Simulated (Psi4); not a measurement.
# HNO3 (peroxynitrous acid): a chain of runs, part 2 of 2

Psi4 1.11. Earlier steps stand in the parts before.

### Step 3. Vibrational wavenumbers at SVWN-RPA/6-31G(d) (density fitting, Cartesian functions) (run 2)

job.py reads:

```python
import psi4

psi4.set_memory('1600 MB')
psi4.set_num_threads(1)
psi4.set_output_file('psi4.out', False)

geom = psi4.geometry("""
0 1
O      0.157569    -0.829093     0.984129
N     -0.896628    -0.654761     0.426992
O     -0.806544     0.276514    -0.584875
O      0.474176     0.792497    -0.723184
H      0.930470     0.264974     0.024339
units angstrom
""")

psi4.set_options({
    'reference': 'rks',
    't': 298.15,
    'rotational_symmetry_number': 1,
})

e = psi4.frequency("svwn/6-31G*", molecule=geom)
print(f'svwn/6-31G* energy: {e:.10f} Eh')
for k in ('ZPVE', 'ENTHALPY', 'GIBBS FREE ENERGY'):
    print(f'{k}: {psi4.variable(k):.8f} Eh')
```

Run with:

```
python job.py
```

psi4.out (excerpt; [...] marks lines left out):

```text
[...]
  Running in c1 symmetry.
[...]
  Nuclear repulsion =  124.185246492844072
[...]
  Multiplicity = 1
[...]
  Nalpha       = 16
  Nbeta        = 16
[...]
    Number of basis functions: 62
[...]
   @DF-RKS iter   1:  -279.35844294445792   -1.59069e-01   9.02797e-03 ADIIS/DIIS
[...]
  -Total Gradient:
     Atom            X                  Y                   Z
    ------   -----------------  -----------------  -----------------
       1        0.000035608418    -0.000009648022     0.000030138931
       2       -0.000035174303    -0.000015606445    -0.000008256860
       3        0.000042596799    -0.000000382029     0.000028707410
       4       -0.000003803068     0.000028388690    -0.000042572752
       5       -0.000023093858    -0.000019157252     0.000015858608
[...]
   @DF-RKS iter  12:  -279.47159545738168   -3.41061e-13   4.43768e-09 DIIS
[...]
  @DF-RKS Final Energy:  -279.47159545738168
   => Energetics <=
    Nuclear Repulsion Energy =            124.1852464928440725
    One-Electron Energy =                -630.4566350748500554
    Two-Electron Energy =                 258.1847676743398665
    DFT Exchange-Correlation Energy =     -31.3849745497155190
    Empirical Dispersion Energy =           0.0000000000000000
    VV10 Nonlocal Energy =                  0.0000000000000000
    Total Energy =                       -279.4715954573816816
[...]
  ==> Harmonic Vibrational Analysis <==
[...]
  Freq [cm^-1]                 441.8784            511.7377            620.6848
[...]
  IR activ [km/mol]             5.8047             24.5949             82.6866
[...]
  Freq [cm^-1]                 680.3764            904.3256           1007.3369
[...]
  IR activ [km/mol]            41.4883             49.2310             27.5530
[...]
  Freq [cm^-1]                1470.3955           1656.6921           3022.2096
[...]
  IR activ [km/mol]            88.4526             157.1173            44.1056
[...]
  Total E_0, Enthalpy at 0 [K]                                                         -279.44809471 [Eh]
[...]
  Total H, Enthalpy at  298.15 [K]                                                     -279.44346484 [Eh]
[...]
  Total G, Gibbs energy at  298.15 [K]                                                 -279.47385876 [Eh]
[...]
```

The script printed:

```text
Warning: used thermodynamics relations inappropriate for low-frequency modes: ['441.8784' '511.7377' '620.6848']
svwn/6-31G* energy: -279.4715954574 Eh
ZPVE: 0.02350075 Eh
ENTHALPY: -279.44346484 Eh
GIBBS FREE ENERGY: -279.47385876 Eh
```

Run time: 32 s. Hardware: 1 thread of AMD EPYC 9R45 (Zen 5), shared host; peak memory 0.33 GiB.

### Step 4. The energy at CCSD(T)/cc-pVDZ (run 3)

job.py reads:

```python
import psi4

psi4.set_memory('1600 MB')
psi4.set_num_threads(1)
psi4.core.set_output_file('output.dat', False)

geom = psi4.geometry("""
O      0.157569    -0.829093     0.984129
N     -0.896628    -0.654761     0.426992
O     -0.806544     0.276514    -0.584875
O      0.474176     0.792497    -0.723184
H      0.930470     0.264974     0.024339
symmetry c1
""")

options = {'scf_type': 'pk', 'freeze_core': True}
psi4.set_options(options)

E, wfn = psi4.energy('ccsd(t)/cc-pVDZ', return_wfn=True)
print(f'ccsd(t)/cc-pVDZ energy: {E:.10f} Eh')
```

Run with:

```
python job.py
```

output.dat (excerpt; [...] marks lines left out):

```text
[...]
  Running in c1 symmetry.
[...]
  Nuclear repulsion =  124.185246492844072
[...]
  Multiplicity = 1
[...]
  Nalpha       = 16
  Nbeta        = 16
[...]
    Number of basis functions: 61
[...]
   @RHF iter   1:  -279.28872929580456   -8.13264e-01   8.60242e-03 DIIS/ADIIS
[...]
   @RHF iter  15:  -279.41003077704181   -1.70530e-13   7.26150e-09 DIIS
[...]
    Orbital Energies [Eh]
    ---------------------
    Doubly Occupied:
       1A    -20.715552     2A    -20.690011     3A    -20.661349
       4A    -15.828708     5A     -1.657560     6A     -1.514454
       7A     -1.285465     8A     -0.960101     9A     -0.844404
      10A     -0.759703    11A     -0.744200    12A     -0.621630
      13A     -0.616873    14A     -0.615779    15A     -0.511282
      16A     -0.485419
[...]
  @RHF Final Energy:  -279.41003077704181
   => Energetics <=
    Nuclear Repulsion Energy =            124.1852464928440725
    One-Electron Energy =                -630.1655746411994414
    Two-Electron Energy =                 226.5702973713135577
    Total Energy =                       -279.4100307770418112
[...]
 Multipole Moments:
 ------------------------------------------------------------------------------------
     Multipole            Electronic (a.u.)      Nuclear  (a.u.)        Total (a.u.)
 ------------------------------------------------------------------------------------
 L = 1.  Multiply by 2.5417464519 to convert [e a0] to [Debye]
 Dipole X            :         -0.8851075            1.0911826            0.2060750
 Dipole Y            :         -0.5530746            0.3277471           -0.2253276
 Dipole Z            :          0.3155109            0.0076301            0.3231410
 Magnitude           :                                                    0.4445892
[...]
      * MP2 total energy                      = -280.154706167687607
[...]
      * CCSD total energy                     = -280.160867452992022
[...]
      * CCSD(T) total energy                  = -280.190867266075657
```

On the terminal:

```text
ccsd(t)/cc-pVDZ energy: -280.1908672661 Eh
```

Wall time 12 s (1 thread of AMD EPYC 9R45 (Zen 5), shared host); peak memory 0.29 GiB.

### Step 5. Outcome

This closing draws on all 2 parts.

| quantity | value |
| --- | --- |
| run 1, SVWN-RPA/6-31G*: total energy at the end | -279.47160 Eh |
| run 1, SVWN-RPA/6-31G*: dipole moment | 0.82 D |
| run 1, SVWN-RPA/6-31G*: HOMO energy | -7.72 eV |
| run 1, SVWN-RPA/6-31G*: LUMO energy | -4.32 eV |
| run 1, SVWN-RPA/6-31G*: HOMO–LUMO gap | 3.40 eV |
| run 2, SVWN-RPA/6-31G*: lowest harmonic wavenumber | 442 cm⁻¹ |
| run 2, SVWN-RPA/6-31G*: highest harmonic wavenumber | 3022 cm⁻¹ |
| run 2, SVWN-RPA/6-31G*: zero-point energy | 61.7 kJ/mol |
| run 2, SVWN-RPA/6-31G*: ideal-gas entropy at 298.15 K (symmetry number 1 as used) | 64.0 cal/(mol K) |
| run 3, CCSD(T)/cc-pVDZ: total energy | -280.19087 Eh |
| run 3, CCSD(T)/cc-pVDZ: HOMO energy (Hartree–Fock orbitals) | -13.21 eV |
| run 3, CCSD(T)/cc-pVDZ: LUMO energy (Hartree–Fock orbitals) | 1.72 eV |
| run 3, CCSD(T)/cc-pVDZ: HOMO–LUMO gap (Hartree–Fock orbitals) | 14.93 eV |
| run 3, CCSD(T)/cc-pVDZ: correlation energy (4 core orbitals frozen) | -780.8 mEh |
| run 3, CCSD(T)/cc-pVDZ: (T) correction | -30.00 mEh |
| run 3, CCSD(T)/cc-pVDZ: T1 diagnostic | 0.028 |

What this shows: The optimisation (run 1, SVWN-RPA/6-31G*) took 13 steps and changed the energy by -0.232 eV. All 9 modes (run 2, SVWN-RPA/6-31G*) are real, so the shape is a minimum at this level. The T1 diagnostic (run 3, CCSD(T)/cc-pVDZ) of 0.028 is above the customary mark for such species, so a single reference may not serve. The triples (run 3, CCSD(T)/cc-pVDZ) make up 3.8 % of the correlation energy.
